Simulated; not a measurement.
We consider Li3Bi (Fm-3m, No. 225; cell taken from a computed entry), described by PBE (plane waves, PAW).

Run with plane-wave cutoff 500 eV, scalar-relativistic PAW data made under PBE.

Computed at the level's own relaxed cell.

Question: Give the computed equilibrium volume per atom and lattice parameter a.

Answer: 
- equilibrium volume per atom: 19.00 Å³/atom
- lattice parameter a: 6.724 Å

Note: the relaxation could not lower the start's symmetry, so the cell can be a saddle point above a distorted one.

Spin–orbit coupling is not included; it can shift volumes and moduli of such heavy elements.

Static lattice: no zero-point or thermal effects.

Computing time: about 21 core-seconds (a rough figure).

The program is a first-principles code.
